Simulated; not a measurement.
## Relaxing curium (dhcp)

Computed with an electronic-structure code, DFT, LDA (PW92), plane waves (420 eV) with PAW, scalar-relativistic. (PAW data from PBE, frozen cores regenerated.)

k-point mesh 10×10×3, Fermi-Dirac smearing 0.05 eV, starting moments 7.00 ×4 μB. The volume is held at 106.0 % of the element's usual volume; shape and atoms relax.

Starting structure:

```
Cm
1.0
     3.55615    0.00000    0.00000
    -1.77808    3.07972    0.00000
     0.00000    0.00000   11.61439
Cm
4
Direct
  0.00000 0.00000 0.00000
  0.00000 0.00000 0.50000
  0.33333 0.66667 0.25000
  0.66667 0.33333 0.75000
```

Task: What cell and pressure does it end with?

Result: P6_3/mmc (spin ignored) with a = 3.567 Å, c = 11.543 Å (c/a = 3.236), at -6.8 GPa.

Task: How much energy does the relaxation gain?

Result: 0.3 meV per atom.

Path of the relaxation (the plane waves are chosen anew near the end, which can shift the energy a little):

| step | E − E(final) (meV/atom) | V (Å³/atom) | P (GPa) | max force (eV/Å) |
| --- | --- | --- | --- | --- |
| 0 | 0.32 | 31.800 | -6.77 | 0.000 |
| 1 | 0.01 | 31.800 | -6.78 | 0.000 |
| 2 | -0.01 | 31.800 | -6.78 | 0.000 |
| 3 | 0.00 | 31.800 | -6.78 | 0.000 |

Task: Which magnetic state does it end in?

Result: ferromagnetic, net 6.96 μB per atom; moments 6.79 ×2, 6.77 ×2 μB.

The f occupation was not exhaustively searched.

Run time: the run behind this (4 atoms in its input) took 47 s on 4 threads (processor not recorded). The program was a development build.
